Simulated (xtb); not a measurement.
# C6H14 (3-methylpentane): GFN2-xTB (GBSA acetone, surface grid tight)

We compute a structure relaxation of C6H14 (3-methylpentane). 

The results are computed with xtb 6.7.1 later snapshot.

3 further runs of the same task are left out: 3 set aside as unsound or not needed.

### 1 The system as given

The species is C6H14 (20 atoms), meant as a singlet with charge 0. SMILES: `CCC(C)CC`. Geometry: optimised at GFN2-xTB. This is one conformer, not always the lowest. The run starts from this shape.

Some bond lengths: C1–C2 1.525 Å, C2–C3 1.537 Å, C3–C4 1.528 Å, C3–C5 1.533 Å, C5–C6 1.525 Å, C1–H7 1.087 Å, C1–H8 1.088 Å, C1–H9 1.087 Å, C2–H10 1.093 Å, C2–H11 1.093 Å, C3–H12 1.097 Å, C4–H13 1.087 Å, C4–H14 1.088 Å, C4–H15 1.087 Å, C5–H16 1.091 Å, C5–H17 1.093 Å. Some angles: C1–C2–C3 114.9°, C2–C3–C4 111.4°, C2–C3–C5 111.5°, C4–C3–C5 111.6°, C3–C5–C6 113.0°, C1–C2–H10 108.8°, C1–C2–H11 108.7°, C3–C2–H10 108.5°, C3–C2–H11 108.4°, C2–C1–H7 111.0°.

### 2 A geometry optimisation at GFN2-xTB (GBSA acetone, surface grid tight)

File xtb.inp:

```
$gbsa
   gbsagrid=tight
$end
```

File coord:

```
$coord
      2.141116390985      2.050182769868     -3.117972516588  c
      2.776139957904      1.066032301424     -0.485508435939  c
      0.708722885780     -0.561135275446      0.742945825897  c
      0.229960772106     -2.973729721495     -0.768721690237  c
     -1.732708780931      0.947300809014      1.141564654625  c
     -3.557711785788     -0.324088030373      2.973087214612  c
      0.468311928205      3.240672433859     -3.076455233630  h
      3.706168670139      3.173001341337     -3.837523533061  h
      1.815346504360      0.501174265512     -4.425833070180  h
      3.162947998354      2.675852192470      0.749937812558  h
      4.508036156601     -0.054329626083     -0.595698366266  h
      1.421470888205     -1.111839262685      2.610788921999  h
     -0.948151185770     -4.275921096713      0.296592515260  h
      2.006341123776     -3.920444715410     -1.187503896715  h
     -0.720495879536     -2.552264103920     -2.540698980037  h
     -2.680595405043      1.218230843501     -0.670077986531  h
     -1.245178338038      2.811855781659      1.884075843513  h
     -4.212256223575     -2.125488355934      2.234846806766  h
     -2.646977177286     -0.656925492704      4.786487301065  h
     -5.200526294970      0.871862942119      3.285742401932  h
$end
```

The run is started by

```console
xtb coord -o --gbsa acetone -I xtb.inp --parallel 1 | tee run.log
```

Log:

```text
* xtb version 6.7.1
[...]
      * Solvation model:               GBSA
        Solvent                        acetone
[...]
        Solvent mass                       5.8080E+01 g/mol
[...]
          :  # basis functions                  38          :
[...]
          :  # electrons                        38          :
[...]
          :  Hamiltonian                  GFN2-xTB          :
[...]
          :  net charge                          0          :
          :  unpaired electrons                  0          :
[...]
   *** convergence criteria satisfied after 9 iterations ***
[...]
   *** GEOMETRY OPTIMIZATION CONVERGED AFTER 3 ITERATIONS ***
[...]
   *** convergence criteria satisfied after 3 iterations ***
[...]
         ::                     SUMMARY                     ::
         :::::::::::::::::::::::::::::::::::::::::::::::::::::
         :: total energy             -19.999270283836 Eh    ::
         :: w/o Gsasa/hb/shift       -19.992853970507 Eh    ::
         :: gradient norm              0.000206893036 Eh/a0 ::
         :: HOMO-LUMO gap             13.270241072211 eV    ::
         ::.................................................::
         :: SCC energy               -20.303356932670 Eh    ::
         :: -> isotropic ES            0.004656577032 Eh    ::
         :: -> anisotropic ES          0.006976798541 Eh    ::
         :: -> anisotropic XC          0.012577602169 Eh    ::
         :: -> dispersion             -0.011784027703 Eh    ::
         :: -> Gsolv                  -0.006390882561 Eh    ::
         ::    -> Gelec                0.000025430768 Eh    ::
         ::    -> Gsasa               -0.010006537109 Eh    ::
         ::    -> Ghb                 -0.000425327225 Eh    ::
         ::    -> Gshift               0.004015551005 Eh    ::
[...]
        19        2.0000           -0.4122497             -11.2179 (HOMO)
        20                          0.0754227               2.0524 (LUMO)
[...]
     #   Z          covCN         q      C6AA      α(0)
     1   6          3.751    -0.107    22.608     6.781
     2   6          3.802    -0.059    21.639     6.623
     3   6          3.849    -0.017    20.845     6.494
     4   6          3.754    -0.108    22.631     6.783
     5   6          3.802    -0.059    21.640     6.623
     6   6          3.751    -0.107    22.600     6.780
     7   1          0.925     0.036     2.509     2.477
     8   1          0.925     0.032     2.553     2.499
     9   1          0.925     0.038     2.470     2.458
    10   1          0.924     0.026     2.640     2.541
    11   1          0.924     0.029     2.601     2.522
    12   1          0.924     0.026     2.651     2.546
    13   1          0.925     0.035     2.518     2.481
    14   1          0.925     0.033     2.539     2.492
[...]
          | TOTAL ENERGY              -19.999270283836 Eh   |
          | GRADIENT NORM               0.000206893036 Eh/α |
          | HOMO-LUMO GAP              13.270241072211 eV   |
           -------------------------------------------------
[...]
```

Standard error:

```text
normal termination of xtb
```

It took 0.05 s on 1 thread of Arm Neoverse V2, shared host.

Steps, from the record of the run:

| step | energy from the first frame kept (eV) |
| --- | --- |
| 0 | 0.0000 |
| 1 | -0.0002 |
| 2 | -0.0002 |

After the run. Some bond lengths: C1–C2 1.526 Å, C2–C3 1.538 Å, C3–C4 1.529 Å, C3–C5 1.534 Å, C5–C6 1.526 Å, C1–H7 1.087 Å, C1–H8 1.088 Å, C1–H9 1.087 Å, C2–H10 1.093 Å, C2–H11 1.093 Å, C3–H12 1.098 Å, C4–H13 1.087 Å, C4–H14 1.088 Å, C4–H15 1.087 Å, C5–H16 1.092 Å, C5–H17 1.093 Å. Some angles: C1–C2–C3 115.0°, C2–C3–C4 111.4°, C2–C3–C5 111.5°, C4–C3–C5 111.6°, C3–C5–C6 113.1°, C1–C2–H10 108.7°, C1–C2–H11 108.7°, C3–C2–H10 108.4°, C3–C2–H11 108.3°, C2–C1–H7 111.0°.

### 3 Outcome

At GFN2-xTB (GBSA acetone, surface grid tight):

| quantity | value |
| --- | --- |
| total energy at the end | -19.99927 Eh |
| dipole moment | 0.07 D |
| HOMO energy | -11.22 eV |
| LUMO energy | 2.05 eV |
| HOMO–LUMO gap | 13.27 eV |
| dispersion energy | -30.94 kJ/mol |
| solvent term in the energy | -16.8 kJ/mol |
| mean polarisability (D4 model) | 75.0 bohr³ |

In words: At the final geometry: Some bond lengths: C1–C2 1.526 Å, C2–C3 1.538 Å, C3–C4 1.529 Å, C3–C5 1.534 Å, C5–C6 1.526 Å, C1–H7 1.087 Å, C1–H8 1.088 Å, C1–H9 1.087 Å, C2–H10 1.093 Å, C2–H11 1.093 Å, C3–H12 1.098 Å, C4–H13 1.087 Å, C4–H14 1.088 Å, C4–H15 1.087 Å, C5–H16 1.092 Å, C5–H17 1.093 Å. Some angles: C1–C2–C3 115.0°, C2–C3–C4 111.4°, C2–C3–C5 111.5°, C4–C3–C5 111.6°, C3–C5–C6 113.1°, C1–C2–H10 108.7°, C1–C2–H11 108.7°, C3–C2–H10 108.4°, C3–C2–H11 108.3°, C2–C1–H7 111.0°. The optimisation took 3 steps and changed the energy by -0.000 eV. Mulliken charges run from -0.11 on C4 to +0.04 on H9.
